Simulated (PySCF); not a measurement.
# singlet CH5Si+: levels of theory compared

We compute a comparison of 4 runs (B3LYP/STO-3G, PBE/STO-3G, CCSDTQ/STO-3G, NEVPT2(2,2)/STO-3G) of singlet CH5Si+. The job is set up through a Python script.

Program for the calculation: PySCF 2.14.0.

## 1. The molecule

CH5Si+ has 7 atoms, charge +1, and is taken as a singlet. As SMILES of the parent species, `[CH2][SiH3]`. The coordinates come from a PBE0-D4/def2-TZVP relaxation. That shape belongs to the parent species and isn't relaxed for this state.

Bond lengths: C1–Si2 1.840 Å, C1–H3 1.085 Å, C1–H4 1.085 Å, Si2–H5 1.492 Å, Si2–H6 1.487 Å, Si2–H7 1.487 Å. Angles: C1–Si2–H5 111.3°, C1–Si2–H6 110.4°, C1–Si2–H7 110.3°, Si2–C1–H3 122.6°, Si2–C1–H4 122.6°, H5–Si2–H6 107.7°, H5–Si2–H7 107.7°, H6–Si2–H7 109.4°, H3–C1–H4 114.8°.

## 2. A single-point energy at B3LYP/STO-3G (run 1)

job.py

```python
from pyscf import gto, dft

mol = gto.Mole()
mol.atom = [
    ('C', (-0.172600, -1.103000, 0.047400)),
    ('Si', (0.132300, 0.709800, -0.029000)),
    ('H', (-1.139000, -1.522200, 0.308500)),
    ('H', (0.588300, -1.834800, -0.203800)),
    ('H', (-0.191200, 1.256600, -1.379100)),
    ('H', (-0.719700, 1.420100, 0.961800)),
    ('H', (1.563100, 1.005600, 0.248500)),
]
mol.charge = 1
mol.spin = 0
mol.verbose = 3
mol.max_memory = 1860
mol.basis = 'sto-3g'
mol.build()

mf = dft.RKS(mol, xc='b3lyp')
mf.grids.level = 5
mf.conv_tol = 1e-10
mf.kernel()
if not mf.converged:
    mf = mf.newton().run(mf.mo_coeff, mf.mo_occ)

energy = mf.e_tot
print('E(%s) = %.9f' % ('B3LYP', energy))
```

On the command line:

```sh
OMP_NUM_THREADS=1 python job.py
```

Output:

```text
converged SCF energy = -326.425943641101
E(B3LYP) = -326.425943641
```

It took 3.3 s on 1 thread of Arm Neoverse V2, shared host; peak memory 0.2 GiB.

## 3. The energy at PBE/STO-3G (run 2)

calc.py

```python
from pyscf import gto, dft

molecule = gto.M(
    atom='''
C     -0.326167    -2.084368     0.089573
Si     0.250011     1.341328    -0.054802
H     -2.152398    -2.876541     0.582981
H      1.111726    -3.467269    -0.385126
H     -0.361316     2.374630    -2.606121
H     -1.360036     2.683600     1.817539
H      2.953831     1.900309     0.469597
''',
    max_memory=1860,
    verbose=3,
    charge=1,
    unit='bohr',
    spin=0,
    basis='sto-3g',
)

calc0 = dft.RKS(molecule)
calc0.xc = 'pbe'
calc0.conv_tol = 1e-10
calc0.grids.level = 5
calc0.kernel()
if not calc0.converged:
    calc0 = calc0.newton().run(calc0.mo_coeff, calc0.mo_occ)

energy = calc0.e_tot
print('E(%s) = %.9f' % ('PBE', energy))
```

On the command line:

```sh
OMP_NUM_THREADS=1 python calc.py
```

Output:

```text
converged SCF energy = -326.192071704707
E(PBE) = -326.192071705
```

Run time: 3.3 s. Hardware: 1 thread of Arm Neoverse V2, shared host; peak memory 0.2 GiB.

Run 3 isn't shown in full; the table further down has it.

## 4. The energy at NEVPT2(2,2)/STO-3G (run 4)

run.py

```python
import numpy
from pyscf import gto, scf, mp, mcscf, mrpt

molecule = gto.M(
    atom='''
C     -0.172600    -1.103000     0.047400
Si     0.132300     0.709800    -0.029000
H     -1.139000    -1.522200     0.308500
H      0.588300    -1.834800    -0.203800
H     -0.191200     1.256600    -1.379100
H     -0.719700     1.420100     0.961800
H      1.563100     1.005600     0.248500
''',
    charge=1,
    verbose=4,
    max_memory=1860,
    spin=0,
    basis='sto-3g',
)

mf = molecule.RHF()
mf.conv_tol = 1e-10
mf.kernel()
if not mf.converged:
    mf = mf.newton().run(mf.mo_coeff, mf.mo_occ)

pt = mp.MP2(scf.addons.convert_to_uhf(mf)).run()
noons, natorbs = mcscf.addons.make_natural_orbitals(pt)
print('natural occupations', numpy.round(noons[:40], 4))
cas = mcscf.CASSCF(mf, 2, 2)
cas.fix_spin_(ss=0.0)
cas.natorb = True
cas.kernel(natorbs)
e_pt2 = mrpt.NEVPT(cas).kernel()
etot = cas.e_tot + e_pt2
print('E(%s) = %.9f' % ('NEVPT2', etot))
```

On the command line:

```sh
OMP_NUM_THREADS=1 python run.py
```

Output:

```text
PySCF version 2.14.0

[... 61 lines left out ...]
converged SCF energy = -325.600040931133
[... 32 lines left out ...]
sorting_mo_energy = False
[... 24 lines left out ...]
1-step CASSCF converged in   5 macro ( 58 JK  14 micro) steps
[... 2 lines left out ...]
Natural orbital (expansion on meta-Lowdin AOs) in CAS space
[... 9 lines left out ...]
CASSCF energy = -325.618011589795
[... 2 lines left out ...]
******** <class 'pyscf.mrpt.nevpt2.NEVPT'> ********
NEVPT2 (1e+1e, 2o), ncore = 11, nvir = 6
root = 0
Natural occ [1.96856758 0.03143242]
Natural orbital (expansion on meta-Lowdin AOs) in CAS space
               #1        #2
0 C 1s          -0.00045   0.00108
0 C 2s           0.05998  -0.06548
0 C 2px          0.05726  -0.08948
[... 15 lines of this table left out ...]
6 H 1s           0.08376  -0.02733
<CAS-nat-orb|mo-hf>  12     11      -0.87376239
<CAS-nat-orb|mo-hf>  13     13      -0.42234003
<CAS-nat-orb|mo-hf>  13     16      -0.74649329
Sr    (-1)',   E = -0.00000000009319
Si    (+1)',   E = 0.00000000009999
Sijrs (0)  ,   E = -0.06396164278546
Sijr  (+1) ,   E = -0.00319135194485
Srsi  (-1) ,   E = -0.00531716147020
Srs   (-2) ,   E = -0.00044790825380
Sij   (+2) ,   E = -0.00033726193101
Sir   (0)' ,   E = -0.00213833830348
Nevpt2 Energy = -0.075393664681995
E(NEVPT2) = -325.693405254
```

Wall time 0.82 s (1 thread of Arm Neoverse V2, shared host); peak memory 0.12 GiB.

## 5. All runs side by side

| run | level | integration grid | frozen core orbitals | energy (Eh) | HOMO energy (eV) | LUMO energy (eV) | HOMO–LUMO gap (eV) | wall time |
| --- | --- | --- | --- | --- | --- | --- | --- | --- |
| 1 | B3LYP/STO-3G | 5 | – | -326.425944 | -14.41 | -10.65 | 3.75 | 3.3 s |
| 2 | PBE/STO-3G | 5 | – | -326.192072 | -13.42 | -11.50 | 1.92 | 3.3 s |
| 3 | CCSDTQ/STO-3G | – | 6 | -325.724189 | -17.41 | -5.09 | 12.32 | 35 s |
| 4 | NEVPT2(2,2)/STO-3G | – | – | -325.693405 | -17.41 | -5.09 | 12.32 | 0.82 s |

## 6. Results

```
                                    quantity          value
                         run 4: total energy  -325.69341 Eh
  run 4: HOMO energy (Hartree–Fock orbitals)      -17.41 eV
  run 4: LUMO energy (Hartree–Fock orbitals)       -5.09 eV
run 4: HOMO–LUMO gap (Hartree–Fock orbitals)       12.32 eV
```

In words: Totals of different functionals can't be ranked against each other. In runs 1, 2, 3, 4 the basis is minimal, so the values are rough. All runs together took 43 s, the longest 35 s.
